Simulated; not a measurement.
# AlH5OSi: reaction (reductive elimination), part 3 of 4

Aim: the minimum-energy path and barrier of the reaction (reductive elimination). The ends are relaxed first, then joined by a nudged elastic band. Meant to form: H2–O3; to break: Al1–H2, Al1–O3. The start is a guess near the saddle point, from which both ends are pulled out.

RKS B3LYP/6-31G*. The steps go on from the part before.

### 6 Nudged elastic band

crystal.atoms is end A as relaxed above, and neb.final_atoms is end B, turned to lie on A. With 7 inner images the band has 9 in all. The start path is listed, through a guess of the saddle.

The input, input.yaml:

```yaml
crystal:
  periodic: [false, false, false]
  atoms:
    - { symbol: Al, position_ang: [0.13974, 0.153967, 0.427835] }
    - { symbol: H, position_ang: [0.041155, 0.74373, 1.893547] }
    - { symbol: O, position_ang: [1.530816, -0.732267, 0.006285] }
    - { symbol: Si, position_ang: [2.8894, -1.595668, -0.316318] }
    - { symbol: H, position_ang: [2.540364, -2.905347, -0.932301] }
    - { symbol: H, position_ang: [3.7643, -0.847906, -1.260594] }
    - { symbol: H, position_ang: [3.663813, -1.860258, 0.928158] }
    - { symbol: H, position_ang: [-0.982889, 0.342248, -0.67161] }
basis:
  gaussian: { orbitals: "6-31G*" }
hamiltonian:
  xc: b3lyp
neb:
  order_check: false
  images: 7
  f_tol: 0.05
  max_iterations: 60
  final_atoms:
    - { symbol: Al, position_ang: [-0.40855917, 0.33623202, -0.10182221] }
    - { symbol: H, position_ang: [1.51312128, -0.28846587, 1.7821391] }
    - { symbol: O, position_ang: [1.30597725, -0.39422232, 0.8408214] }
    - { symbol: Si, position_ang: [2.41781104, -1.2852102, -0.13454775] }
    - { symbol: H, position_ang: [1.81825168, -2.5366479, -0.63498626] }
    - { symbol: H, position_ang: [3.0220929, -0.43586035, -1.17784542] }
    - { symbol: H, position_ang: [3.48374227, -1.64071241, 0.85435674] }
    - { symbol: H, position_ang: [0.43426175, -0.45661397, -1.3531136] }
  initial_path:
    images:
      - { positions_ang: [[0.13974, 0.153967, 0.427835], [0.041155, 0.74373, 1.893547], [1.530816, -0.732267, 0.006285], [2.8894, -1.595668, -0.316318], [2.540364, -2.905347, -0.932301], [3.7643, -0.847906, -1.260594], [3.663813, -1.860258, 0.928158], [-0.982889, 0.342248, -0.67161]] }
      - { positions_ang: [[0.10298164, 0.11174518, 0.32471884], [0.29371571, 0.54619486, 1.77540993], [1.6334341, -0.55116096, 0.0963244], [2.86746843, -1.53734607, -0.2699591], [2.3767031, -2.76124693, -0.88160086], [3.7743009, -0.87796922, -1.22451671], [3.61383565, -1.88740719, 0.95119256], [-1.07574054, 0.25568933, -0.69656706]] }
      - { positions_ang: [[0.06622328, 0.06952336, 0.22160268], [0.54627642, 0.34865973, 1.65727287], [1.7360522, -0.37005492, 0.18636381], [2.84553687, -1.47902414, -0.22360021], [2.2130422, -2.61714687, -0.83090071], [3.78430181, -0.90803244, -1.18843943], [3.56385831, -1.91455637, 0.97422712], [-1.16859209, 0.16913065, -0.72152413]] }
      - { positions_ang: [[0.02946492, 0.02730154, 0.11848652], [0.79883713, 0.15112459, 1.5391358], [1.83867029, -0.18894888, 0.27640321], [2.8236053, -1.42070221, -0.17724131], [2.0493813, -2.4730468, -0.78020057], [3.79430271, -0.93809567, -1.15236214], [3.51388096, -1.94170556, 0.99726167], [-1.26144363, 0.08257198, -0.74648119]] }
      - { positions_ang: [[-0.00729344, -0.01492028, 0.01537036], [1.05139785, -0.04641054, 1.42099873], [1.94128839, -0.00784284, 0.36644262], [2.80167374, -1.36238028, -0.13088241], [1.8857204, -2.32894674, -0.72950043], [3.80430361, -0.96815889, -1.11628485], [3.46390361, -1.96885475, 1.02029623], [-1.35429517, -0.00398669, -0.77143825]] }
      - { positions_ang: [[-0.10760987, 0.07286779, -0.01392779], [1.1668287, -0.10692437, 1.51128382], [1.78246061, -0.10443771, 0.48503731], [2.70570806, -1.34308776, -0.13179875], [1.86885322, -2.38087203, -0.70587188], [3.60875093, -0.83508425, -1.131675], [3.46886328, -1.88681916, 0.97881136], [-0.90715594, -0.11714351, -0.91685709]] }
      - { positions_ang: [[-0.20792631, 0.16065587, -0.04322593], [1.28225956, -0.1674382, 1.60156892], [1.62363282, -0.20103258, 0.60363201], [2.60974239, -1.32379524, -0.13271508], [1.85198604, -2.43279732, -0.68224334], [3.41319825, -0.70200962, -1.14706514], [3.47382294, -1.80478358, 0.93732649], [-0.46001671, -0.23030033, -1.06227593]] }
      - { positions_ang: [[-0.30824274, 0.24844394, -0.07252407], [1.39769042, -0.22795204, 1.69185401], [1.46480504, -0.29762745, 0.7222267], [2.51377671, -1.30450272, -0.13363141], [1.83511886, -2.48472261, -0.6586148], [3.21764558, -0.56893499, -1.16245528], [3.47878261, -1.72274799, 0.89584162], [-0.01287748, -0.34345715, -1.20769476]] }
      - { positions_ang: [[-0.40855917, 0.33623202, -0.10182221], [1.51312128, -0.28846587, 1.7821391], [1.30597725, -0.39422232, 0.8408214], [2.41781104, -1.2852102, -0.13454775], [1.81825168, -2.5366479, -0.63498626], [3.0220929, -0.43586035, -1.17784542], [3.48374227, -1.64071241, 0.85435674], [0.43426175, -0.45661397, -1.3531136]] }
```

Launch:

```console
$ dft run input.yaml --threads 1 --pin off --max-ram 2048MiB --backend cpu --events-out ev --progress --plain --runs-dir out
```

The program printed (excerpt; [...] marks lines left out):

```text
Warning: RAYON_NUM_THREADS=1 ignored (pool sized by the plan → 1); use --threads N
[...]
Functional definition: B3LYP
[...]
651 factors; integrals over basis functions are off by at most 5.9e-4 eV
[...]
mean field -16605.19180219 eV, -610.2295433272 hartree, gradient 4.3e-5 eV, S^2 0.000000; 0 other end points of the search recorded, 0 dependent functions left out
[...]
reference -16605.19207659 eV, -610.2295534112 hartree; 20, 20 occupied and 43, 43 virtual orbitals, 651 factors
[...]
mean field -16601.67987629 eV, -610.1004824309 hartree, gradient 1.9e-5 eV, S^2 0.000000; 0 other end points of the search recorded, 0 dependent functions left out
[...]
reference -16601.68012892 eV, -610.1004917147 hartree; 20, 20 occupied and 43, 43 virtual orbitals, 651 factors
NEB iter   1: max|band force component| = 1.735e1 eV/Å  barrier→ = 6.4708 eV  barrier← = 4.2137 eV  Δτ_max = 0.1923 Å  (212 SCF iters)
[...]
NEB iter   2: max|band force component| = 7.224e0 eV/Å  barrier→ = 3.9184 eV  barrier← = 1.6613 eV  Δτ_max = 0.1963 Å  (185 SCF iters)
```

### 7 The log goes on: band between the two ends

Output, continued (excerpt; [...] marks lines left out):

```text
NEB iter   3: max|band force component| = 3.346e0 eV/Å  barrier→ = 3.2944 eV  barrier← = 1.0373 eV  Δτ_max = 0.2000 Å  (186 SCF iters)
[...]
NEB iter  10: max|band force component| = 4.110e-1 eV/Å  barrier→ = 3.2364 eV  barrier← = 0.9793 eV  CI = image 4  Δτ_max = 0.0716 Å  (173 SCF iters)
[...]
NEB iter  17: max|band force component| = 8.404e-2 eV/Å  barrier→ = 3.2234 eV  barrier← = 0.9663 eV  CI = image 4  Δτ_max = 0.0360 Å  (156 SCF iters)
[...]
Atom 5 at     3.727692    -0.770756    -1.027172 Å, force     0.001585     0.001053     0.002927 eV/Å
Atom 6 at     3.446431    -1.905821     1.091945 Å, force    -0.002195    -0.003877     0.000326 eV/Å
Atom 7 at    -1.161178     0.113571    -0.879901 Å, force    -0.000628    -0.002400     0.001110 eV/Å
Dipole moment:     0.168468    -0.144174    -0.078395 e Å
this run last wrote the band of iteration 32 to <dir>; this run last wrote the band within `neb.f_tol` of iteration 28 to <dir>
```

It took 8.2 min on 1 thread of Arm Neoverse V1, shared host; peak memory 0.12 GiB.

### 8 Images and barrier

Images 0 and 8 are the ends. Energies count from image 0; the path length is the program's own measure over all atoms.

```tsv
image	path (Å)	energy (eV)	H2–O3 (Å)	Al1–H2 (Å)	Al1–O3 (Å)	band force (eV/Å)
0	0.000	0.0000	2.82	1.58	1.70	-
1	0.627	0.0018	2.83	1.58	1.71	0.022
2	1.255	0.1805	2.57	1.57	1.69	0.048
3	1.884	1.4561	1.97	1.58	1.72	0.046
4*	2.512	3.2193	1.29	1.74	1.90	0.008
5	3.199	2.4516	0.98	2.38	2.21	0.005
6	3.887	2.3503	0.97	2.59	2.19	0.009
7	4.575	2.2947	0.97	2.68	2.14	0.010
8	5.263	2.2571	0.97	2.76	2.09	-
```

The star marks the climbing image.

image, energy (eV) and a bar:
```
        0      0.000 
        1      0.002 
        2      0.180 ##
        3      1.456 ##############
        4      3.219 ##############################
        5      2.452 #######################
        6      2.350 ######################
        7      2.295 #####################
        8      2.257 #####################
```

The top of the band by iteration:

```tsv
iteration	highest image above image 0 (eV)	largest band force (eV/Å)
1	6.4708	17.353
4	2.8764	1.273
7	3.1730	1.132
10	3.2364	0.411
13	3.2265	0.168
16	3.2236	0.161
19	3.2229	0.058
22	3.2226	0.051
25	3.2220	0.088
28	3.2210	0.039
31	3.2198	0.060
32	3.2193	0.048
```

The band as a trajectory file:

```xyz
8
image=0 dE=0.0000
Al    0.140    0.154    0.428
H     0.041    0.744    1.894
O     1.531   -0.732    0.006
Si    2.889   -1.596   -0.316
H     2.540   -2.905   -0.932
H     3.764   -0.848   -1.261
H     3.664   -1.860    0.928
H    -0.983    0.342   -0.672
8
image=1 dE=0.0018
Al    0.158    0.136    0.378
H     0.246    0.495    1.919
O     1.448   -0.734   -0.323
Si    2.861   -1.579   -0.328
H     2.630   -2.955   -0.845
H     3.855   -0.902   -1.204
H     3.442   -1.685    1.040
H    -1.054    0.522   -0.561
8
image=2 dE=0.1805
Al    0.120    0.166    0.351
H     0.580    0.630    1.779
O     1.435   -0.722   -0.229
Si    2.830   -1.566   -0.278
H     2.532   -2.826   -1.000
H     3.851   -0.765   -1.001
H     3.377   -1.903    1.071
H    -1.137    0.282   -0.618
8
image=3 dE=1.4561
Al    0.001    0.240    0.348
H     0.962    0.413    1.590
O     1.437   -0.627   -0.011
Si    2.776   -1.519   -0.207
H     2.365   -2.734   -0.949
H     3.775   -0.742   -0.988
H     3.415   -1.929    1.082
H    -1.144    0.197   -0.790
8
image=4 dE=3.2193
Al   -0.203    0.397    0.397
H     1.275    0.191    1.298
O     1.455   -0.512    0.237
Si    2.765   -1.502   -0.164
H     2.281   -2.712   -0.877
H     3.728   -0.771   -1.027
H     3.446   -1.906    1.092
H    -1.161    0.114   -0.880
8
image=5 dE=2.4516
Al   -0.525    0.529    0.364
H     1.625    0.012    1.258
O     1.456   -0.448    0.414
Si    2.740   -1.457   -0.119
H     2.151   -2.603   -0.844
H     3.666   -0.708   -1.001
H     3.466   -1.913    1.092
H    -0.992   -0.113   -1.089
8
image=6 dE=2.3503
Al   -0.554    0.440    0.195
H     1.672    0.002    1.450
O     1.430   -0.402    0.602
Si    2.648   -1.390   -0.097
H     1.968   -2.471   -0.834
H     3.511   -0.587   -0.996
H     3.464   -1.928    1.022
H    -0.552   -0.366   -1.266
8
image=7 dE=2.2947
Al   -0.497    0.380    0.038
H     1.599   -0.127    1.637
O     1.370   -0.405    0.737
Si    2.546   -1.342   -0.095
H     1.875   -2.493   -0.726
H     3.255   -0.499   -1.082
H     3.505   -1.803    0.947
H    -0.065   -0.411   -1.381
8
image=8 dE=2.2571
Al   -0.409    0.336   -0.102
H     1.513   -0.288    1.782
O     1.306   -0.394    0.841
Si    2.418   -1.285   -0.135
H     1.818   -2.537   -0.635
H     3.022   -0.436   -1.178
H     3.484   -1.641    0.854
H     0.434   -0.457   -1.353
```

### 9 Vibrations at the top

The geometry is the highest inner image of the first converged band.

The input, input.yaml:

```yaml
crystal:
  periodic: [false, false, false]
  atoms:
    - { symbol: Al, position_ang: [-0.202747, 0.397104, 0.39656] }
    - { symbol: H, position_ang: [1.274642, 0.191205, 1.297606] }
    - { symbol: O, position_ang: [1.455477, -0.512194, 0.237278] }
    - { symbol: Si, position_ang: [2.765453, -1.502268, -0.163888] }
    - { symbol: H, position_ang: [2.28093, -2.712342, -0.877427] }
    - { symbol: H, position_ang: [3.727692, -0.770756, -1.027172] }
    - { symbol: H, position_ang: [3.446431, -1.905821, 1.091945] }
    - { symbol: H, position_ang: [-1.161178, 0.113571, -0.879901] }
basis:
  gaussian: { orbitals: "6-31G*" }
hamiltonian:
  xc: b3lyp
phonons: {}
```

Launch:

```console
$ dft run input.yaml --threads 1 --pin off --max-ram 2048MiB --backend cpu --events-out ev --progress --plain --runs-dir out
```

The program printed (excerpt; [...] marks lines left out):

```text
Warning: RAYON_NUM_THREADS=1 ignored (pool sized by the plan → 1); use --threads N
[...]
Functional definition: B3LYP
[...]
651 factors; integrals over basis functions are off by at most 5.7e-4 eV
[...]
mean field -16601.97248410 eV, -610.1112355695 hartree, gradient 3.4e-5 eV, S^2 0.000000; 0 other end points of the search recorded, 0 dependent functions left out
[...]
reference -16601.97274630 eV, -610.1112452054 hartree; 20, 20 occupied and 43, 43 virtual orbitals, 651 factors
[...]
651 factors; integrals over basis functions are off by at most 5.7e-4 eV
[...]
WARN: phonons: modes at or below zero, which the zero-point energy, F, S and C_V leave out: 2, the lowest at -1495.44 cm⁻¹. A minimum has none, and a first-order saddle one
[...]
Atom 4 at     2.280930    -2.712342    -0.877427 Å, force     0.000089     0.001711    -0.002589 eV/Å
Atom 5 at     3.727692    -0.770756    -1.027172 Å, force     0.001596     0.001068     0.002924 eV/Å
Atom 6 at     3.446431    -1.905821     1.091945 Å, force    -0.002194    -0.003889     0.000351 eV/Å
Atom 7 at    -1.161178     0.113571    -0.879901 Å, force    -0.000630    -0.002401     0.001107 eV/Å
Dipole moment:     0.168470    -0.144175    -0.078393 e Å
Vibrations: -1495.44 -32.87 75.45 139.31 406.32 424.06 600.72 698.90 719.94 853.38 954.10 965.98 1000.07 1660.76 1795.58 2253.40 2263.19 2269.39 cm⁻¹, zero-point energy 1.058860 eV
```

Wall time 80 s (1 thread of Arm Neoverse V1, shared host); peak memory 0.12 GiB.

Of 18 modes, 2 are imaginary by more than 30 cm⁻¹ (1495i, 33i cm⁻¹).

### 10 The band again, with other settings

crystal.atoms and neb.final_atoms are the typed geometries, not the relaxed ends. With 7 inner images the band has 9 in all. The start path is listed, through a guess of the saddle.

The input, input.yaml:

```yaml
crystal:
  periodic: [false, false, false]
  atoms:
    - { symbol: Al, position_ang: [0.0, 0.0, 0.0] }
    - { symbol: H, position_ang: [1.0658, 0.0, 1.4006] }
    - { symbol: O, position_ang: [1.9504, 0.0, 0.3409] }
    - { symbol: Si, position_ang: [2.7963, -1.376, -0.1211] }
    - { symbol: H, position_ang: [1.8688, -2.3514, -0.6867] }
    - { symbol: H, position_ang: [3.7971, -1.0195, -1.1226] }
    - { symbol: H, position_ang: [3.4593, -1.9546, 1.0439] }
    - { symbol: H, position_ang: [-1.351, 0.0, -0.78] }
basis:
  gaussian: { orbitals: "6-31G*" }
hamiltonian:
  xc: b3lyp
neb:
  order_check: false
  images: 7
  f_tol: 0.05
  max_iterations: 60
  final_atoms:
    - { symbol: Al, position_ang: [0.0, 0.0, 0.0] }
    - { symbol: H, position_ang: [1.0658, 0.0, 1.4006] }
    - { symbol: O, position_ang: [1.9504, 0.0, 0.3409] }
    - { symbol: Si, position_ang: [2.7963, -1.376, -0.1211] }
    - { symbol: H, position_ang: [1.8688, -2.3514, -0.6867] }
    - { symbol: H, position_ang: [3.7971, -1.0195, -1.1226] }
    - { symbol: H, position_ang: [3.4593, -1.9546, 1.0439] }
    - { symbol: H, position_ang: [-1.351, 0.0, -0.78] }
  initial_path:
    images:
      - { positions_ang: [[0.0, 0.0, 0.0], [1.0658, 0.0, 1.4006], [1.9504, 0.0, 0.3409], [2.7963, -1.376, -0.1211], [1.8688, -2.3514, -0.6867], [3.7971, -1.0195, -1.1226], [3.4593, -1.9546, 1.0439], [-1.351, 0.0, -0.78]] }
      - { positions_ang: [[0.0, 0.0, 0.0], [1.0658, 0.0, 1.4006], [1.9504, 0.0, 0.3409], [2.7963, -1.376, -0.1211], [1.8688, -2.3514, -0.6867], [3.7971, -1.0195, -1.1226], [3.4593, -1.9546, 1.0439], [-1.351, 0.0, -0.78]] }
      - { positions_ang: [[0.0, 0.0, 0.0], [1.0658, 0.0, 1.4006], [1.9504, 0.0, 0.3409], [2.7963, -1.376, -0.1211], [1.8688, -2.3514, -0.6867], [3.7971, -1.0195, -1.1226], [3.4593, -1.9546, 1.0439], [-1.351, 0.0, -0.78]] }
      - { positions_ang: [[0.0, 0.0, 0.0], [1.0658, 0.0, 1.4006], [1.9504, 0.0, 0.3409], [2.7963, -1.376, -0.1211], [1.8688, -2.3514, -0.6867], [3.7971, -1.0195, -1.1226], [3.4593, -1.9546, 1.0439], [-1.351, 0.0, -0.78]] }
      - { positions_ang: [[0.0, 0.0, 0.0], [1.0658, 0.0, 1.4006], [1.9504, 0.0, 0.3409], [2.7963, -1.376, -0.1211], [1.8688, -2.3514, -0.6867], [3.7971, -1.0195, -1.1226], [3.4593, -1.9546, 1.0439], [-1.351, 0.0, -0.78]] }
      - { positions_ang: [[0.0, 0.0, 0.0], [1.0658, 0.0, 1.4006], [1.9504, 0.0, 0.3409], [2.7963, -1.376, -0.1211], [1.8688, -2.3514, -0.6867], [3.7971, -1.0195, -1.1226], [3.4593, -1.9546, 1.0439], [-1.351, 0.0, -0.78]] }
      - { positions_ang: [[0.0, 0.0, 0.0], [1.0658, 0.0, 1.4006], [1.9504, 0.0, 0.3409], [2.7963, -1.376, -0.1211], [1.8688, -2.3514, -0.6867], [3.7971, -1.0195, -1.1226], [3.4593, -1.9546, 1.0439], [-1.351, 0.0, -0.78]] }
      - { positions_ang: [[0.0, 0.0, 0.0], [1.0658, 0.0, 1.4006], [1.9504, 0.0, 0.3409], [2.7963, -1.376, -0.1211], [1.8688, -2.3514, -0.6867], [3.7971, -1.0195, -1.1226], [3.4593, -1.9546, 1.0439], [-1.351, 0.0, -0.78]] }
      - { positions_ang: [[0.0, 0.0, 0.0], [1.0658, 0.0, 1.4006], [1.9504, 0.0, 0.3409], [2.7963, -1.376, -0.1211], [1.8688, -2.3514, -0.6867], [3.7971, -1.0195, -1.1226], [3.4593, -1.9546, 1.0439], [-1.351, 0.0, -0.78]] }
```

Launch:

```console
$ dft run input.yaml --threads 1 --pin off --max-ram 2048MiB --backend cpu --events-out ev --progress --plain --runs-dir out
```

The program printed:

```text
Error: invalid value for `neb.final_atoms`: is identical to crystal.atoms — the two endpoints must differ for a path to exist
```

It took 0.03 s on 1 thread of Arm Neoverse V1, shared host; peak memory 0.031 GiB.

The program refused the input and computed nothing.

### 11 Dynamics from the top

It starts at the highest inner image of the first converged band: 200 steps of 0.5 fs at constant energy, with velocities drawn for 300 K.

The input, input.yaml:

```yaml
crystal:
  periodic: [false, false, false]
  atoms:
    - { symbol: Al, position_ang: [-0.202747, 0.397104, 0.39656] }
    - { symbol: H, position_ang: [1.274642, 0.191205, 1.297606] }
    - { symbol: O, position_ang: [1.455477, -0.512194, 0.237278] }
    - { symbol: Si, position_ang: [2.765453, -1.502268, -0.163888] }
    - { symbol: H, position_ang: [2.28093, -2.712342, -0.877427] }
    - { symbol: H, position_ang: [3.727692, -0.770756, -1.027172] }
    - { symbol: H, position_ang: [3.446431, -1.905821, 1.091945] }
    - { symbol: H, position_ang: [-1.161178, 0.113571, -0.879901] }
basis:
  gaussian: { orbitals: "6-31G*" }
hamiltonian:
  xc: b3lyp
md:
  timestep: 0.5
  n_steps: 200
  ensemble: nve
  temperature: 300.0
  initial_velocities: maxwell_boltzmann
  seed: 3288
```

Launch:

```console
$ dft run input.yaml --threads 1 --pin off --max-ram 2048MiB --backend cpu --events-out ev --progress --plain --runs-dir out
```

The program printed (excerpt; [...] marks lines left out):

```text
Warning: RAYON_NUM_THREADS=1 ignored (pool sized by the plan → 1); use --threads N
[...]
Functional definition: B3LYP
[...]
651 factors; integrals over basis functions are off by at most 5.7e-4 eV
[...]
mean field -16601.97248410 eV, -610.1112355695 hartree, gradient 3.4e-5 eV, S^2 0.000000; 0 other end points of the search recorded, 0 dependent functions left out
[...]
reference -16601.97274630 eV, -610.1112452054 hartree; 20, 20 occupied and 43, 43 virtual orbitals, 651 factors
[...]
md step    96: t =    48.00 fs  T =  1051.3 K  F+E_penalty+E_count = -16602.55921348 eV  E_kin = 0.815355 eV  conserved = -16601.74385806 eV  (23 SCF iters)
md step    97: t =    48.50 fs  T =   976.6 K  F+E_penalty+E_count = -16602.49834935 eV  E_kin = 0.757414 eV  conserved = -16601.74093514 eV  (23 SCF iters)
md step    98: t =    49.00 fs  T =   904.4 K  F+E_penalty+E_count = -16602.43853319 eV  E_kin = 0.701385 eV  conserved = -16601.73714852 eV  (24 SCF iters)
```

### 12 More of the same log: dynamics from the highest image of the converged band

The log, continued (excerpt; [...] marks lines left out):

```text
md step    99: t =    49.50 fs  T =   901.4 K  F+E_penalty+E_count = -16602.43556761 eV  E_kin = 0.699090 eV  conserved = -16601.73647740 eV  (24 SCF iters)
[...]
md step   124: t =    62.00 fs  T =   741.2 K  F+E_penalty+E_count = -16602.31406059 eV  E_kin = 0.574866 eV  conserved = -16601.73919438 eV  (24 SCF iters)
[...]
Atom 4 at     1.846181    -2.650074    -0.642156 Å, force     0.375232    -0.166188    -0.343123 eV/Å
Atom 5 at     3.143389    -0.628225    -1.410953 Å, force     0.022717    -0.475159    -0.211469 eV/Å
Atom 6 at     4.190201    -2.216189     0.068916 Å, force    -0.234891     0.006194     0.189603 eV/Å
Atom 7 at    -0.548976    -0.017167    -1.320742 Å, force     0.018495     0.120069     0.365660 eV/Å
Dipole moment:     0.470881    -0.251932     0.169690 e Å
```

Run time: 7.6 min. Hardware: 1 thread of Arm Neoverse V1, shared host; peak memory 0.12 GiB.

(Part 3 of 4 ends here.)
